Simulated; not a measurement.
Born–Oppenheimer molecular dynamics of AlH₄ (5 atoms, charge 0, multiplicity 2). It starts at the highest image of a converged band, a first-order saddle point between two minima.

Method: UKS PBE0-D4/def2-TZVP.

* ensemble: NVE (velocity Verlet)
* time step: 0.5 fs
* steps asked: 200
* starting velocities drawn for: 100 K
* seed: 2959

Frames 2.5 fs apart, positions in Å.

Velocities at 5 fs (Å/ps):

```
Al 0.23 0.18 0.33
H -7.53 -0.78 9.91
H -0.91 -1.83 -3.43
H 0.79 -1.79 2.05
H 1.42 -0.49 -17.45
```

```xyz
5
Properties=species:S:1:pos:R:3 time_fs=5 energy_less_start_eV=0.013 T=66
Al 0.002 0.001 -0.045
H -0.051 -0.005 1.652
H 1.362 -0.010 -0.844
H -1.399 -0.010 -0.834
H 0.012 -0.002 3.082
5
Properties=species:S:1:pos:R:3 time_fs=7.5 energy_less_start_eV=0.000 T=99
Al 0.002 0.001 -0.043
H -0.065 -0.007 1.671
H 1.363 -0.015 -0.852
H -1.391 -0.014 -0.826
H 0.015 -0.004 3.030
5
Properties=species:S:1:pos:R:3 time_fs=10 energy_less_start_eV=-0.035 T=190
Al 0.002 0.002 -0.042
H -0.069 -0.006 1.686
H 1.368 -0.018 -0.857
H -1.376 -0.017 -0.815
H 0.015 -0.005 2.955
5
Properties=species:S:1:pos:R:3 time_fs=12.5 energy_less_start_eV=-0.130 T=435
Al 0.001 0.002 -0.039
H -0.061 -0.004 1.720
H 1.374 -0.019 -0.856
H -1.367 -0.019 -0.810
H 0.010 -0.007 2.848
5
Properties=species:S:1:pos:R:3 time_fs=15 energy_less_start_eV=-0.395 T=1113
Al 0.001 0.002 -0.037
H -0.041 -0.001 1.814
H 1.377 -0.021 -0.850
H -1.372 -0.020 -0.815
H 0.000 -0.010 2.693
5
Properties=species:S:1:pos:R:3 time_fs=17.5 energy_less_start_eV=0.021 T=71
Al 0.001 0.002 -0.036
H -0.015 0.005 1.939
H 1.381 -0.024 -0.848
H -1.391 -0.024 -0.832
H -0.014 -0.016 2.570
5
Properties=species:S:1:pos:R:3 time_fs=20 energy_less_start_eV=-0.442 T=1234
Al 0.001 0.003 -0.039
H 0.011 0.020 1.861
H 1.387 -0.030 -0.854
H -1.411 -0.031 -0.857
H -0.029 -0.032 2.741
5
Properties=species:S:1:pos:R:3 time_fs=22.5 energy_less_start_eV=-0.146 T=478
Al 0.001 0.004 -0.043
H 0.032 0.033 1.824
H 1.388 -0.040 -0.861
H -1.413 -0.040 -0.874
H -0.040 -0.048 2.924
5
Properties=species:S:1:pos:R:3 time_fs=25 energy_less_start_eV=-0.052 T=236
Al 0.000 0.004 -0.048
H 0.043 0.038 1.865
H 1.379 -0.050 -0.863
H -1.391 -0.050 -0.874
H -0.044 -0.058 3.025
5
Properties=species:S:1:pos:R:3 time_fs=27.5 energy_less_start_eV=-0.204 T=630
Al -0.001 0.005 -0.053
H 0.040 0.034 1.975
H 1.366 -0.061 -0.859
H -1.355 -0.059 -0.861
H -0.040 -0.060 3.032
5
Properties=species:S:1:pos:R:3 time_fs=30 energy_less_start_eV=-0.693 T=1841
Al -0.002 0.007 -0.058
H 0.024 0.017 2.192
H 1.359 -0.072 -0.857
H -1.333 -0.070 -0.852
H -0.023 -0.051 2.924
5
Properties=species:S:1:pos:R:3 time_fs=32.5 energy_less_start_eV=-0.665 T=1761
Al -0.002 0.008 -0.062
H 0.011 0.015 2.285
H 1.366 -0.088 -0.865
H -1.344 -0.086 -0.864
H -0.013 -0.058 2.971
```

Of the whole run (100 fs, mean temperature of the second half 1429 K): The conserved energy wandered by up to 6.2 meV per atom (net -6.2 meV per atom), which is poor conservation. The kinetic energy rose, since the run started high on the potential surface and went downhill. It ends in pieces (AlH2 + H2), so much of that is their flight and rotation, not heat. A run of 0.1 ps of so small a system gives no equilibrium averages.

Time of the run: 2.2 min on 2 threads of Arm Neoverse V2, with other jobs on the host, peak memory 0.11 GiB.
